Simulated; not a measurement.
System: C$_{7}$H$_{15}$, net charge 0, doublet state. It need not be the lowest isomer of its formula. SMILES: CCC(CC)(C)[CH2]
Coordinates optimised at B3LYP-D3(BJ)/def2-TZVP:
```xyz
22

C     -1.8812    -1.1863     0.0679
C     -0.9128    -0.3388     0.8886
C      0.0637     0.5521     0.0857
C      0.9608     1.2664     1.0443
C     -0.7279     1.6118    -0.7178
C      0.9111    -0.2674    -0.9163
C      1.7235    -1.4043    -0.3041
H     -2.5315    -1.7637     0.7275
H     -2.5227    -0.5744    -0.5678
H     -1.3564    -1.8955    -0.5744
H     -1.4841     0.3147     1.5551
H     -0.3284    -0.9924     1.5404
H      1.8754     1.7297     0.6959
H      0.6426     1.4746     2.0574
H     -0.0450     2.2867    -1.2365
H     -1.3658     1.1405    -1.4686
H     -1.3580     2.2102    -0.0576
H      0.2539    -0.6636    -1.6947
H      1.5881     0.4280    -1.4221
H      2.3694    -1.0399     0.4971
H      1.0818    -2.1803     0.1163
H      2.3567    -1.8758    -1.0578
```
Charge 0, spin multiplicity 2.


Quantity: enthalpy of formation at 298 K (from the atomisation energy, B3LYP-D3(BJ)/def2-TZVP harmonic zero-point and thermal terms from the program, and the atoms' enthalpies of formation in the G2/97 table; no spin-orbit terms, and no core term in the frozen-core levels), in kcal/mol. Cores are frozen in the correlated levels unless marked. Open shells are spin-unrestricted. Spin-orbit coupling is left out. Non-relativistic. The coupled-cluster limit lacks core correlation, which all-electron functionals hold. Basis-set limits of correlation are two-point, X^-3; Hartree-Fock from the larger set. The bracket is a focal-point correction in the basis named.

| level | program | enthalpy of formation at 298 K (kcal/mol) |
|---|---|---|
| PBE/def2-TZVPD | unnamed code | -18.3 |
| BLYP-D3(BJ)/def2-TZVPD | unnamed code + dftd3 | 18.7 |
| B3LYP-D3(BJ)/def2-TZVPD | unnamed code + dftd3 | 1.8 |
| PBE0/STO-3G | unnamed code | -432.0 |
| PBE0/def2-SVP | unnamed code | -21.9 |
| r2SCANh-D4/def2-TZVPD | unnamed code + dftd4 | 4.8 |
| r2SCAN0-D4/def2-TZVPD | unnamed code + dftd4 | 13.3 |

Q: What does RI-MP2/CBS(cc-pVTZ,cc-pVQZ)+[CCSD(T)-MP2]/cc-pVTZ give?

A: 4.3 kcal/mol
